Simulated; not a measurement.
The input, for the program:

```yaml
crystal:
  periodic: [false, false, false]
  atoms:
    - {symbol: Al, position_ang: [0.000000, -0.483815, 0.000000]}
    - {symbol: F, position_ang: [0.000000, 0.343557, -1.423547]}
    - {symbol: F, position_ang: [0.000000, 0.343557, 1.423547]}
basis:
  gaussian: {orbitals: cc-pVDZ}
total_charge: 1
magnetization: {spin_polarized: true, initial_magnetization: 2}
hamiltonian: {xc: hf}
output: {orbitals: {seedname: orbitals}}
```

```sh
$ dft run in.yaml --threads 1 --pin off --events-out ev --progress --plain --max-ram 2393MiB
```

(1) Roughly how long does this take on 1 thread of Arm Neoverse V1, shared host, and how much host memory?

```
438 factors; integrals over basis functions are off by at most 4.6e-4 eV
mean field evaluation 1: about -11978.7809 eV, gradient 3.2e1 eV
mean field evaluation 2: about -11978.8549 eV, gradient 3.2e1 eV
mean field evaluation 4: about -11983.1209 eV, gradient 2.6e0 eV
mean field evaluation 8: about -11983.3182 eV, gradient 4.9e-1 eV
mean field evaluation 16: about -11983.3656 eV, gradient 9.4e-2 eV
mean field evaluation 32: about -11984.4309 eV, gradient 1.8e-1 eV
mean field evaluation 64: about -11984.3773 eV, gradient 1.5e-1 eV
mean field evaluation 96: about -11983.1958 eV, gradient 2.1e-1 eV
mean field evaluation 128: about -11984.3154 eV, gradient 7.0e-1 eV
mean field evaluation 160: about -11978.4889 eV, gradient 4.5e0 eV
mean field evaluation 192: about -11983.3657 eV, gradient 3.4e-6 eV
mean field -11984.43108035 eV, -440.4197188638 hartree, gradient 9.6e-6 eV, S^2 2.004240; 4 other end points of the search recorded, 0 dependent functions left out
reference -11984.43108035 eV, -440.4197188638 hartree; 16, 14 occupied and 30, 32 virtual orbitals, 438 factors
Total energy: -11984.43108035 eV, -440.4197188638 hartree
```

## Answers

(1) 1.4 s wall and 0.08 GiB.
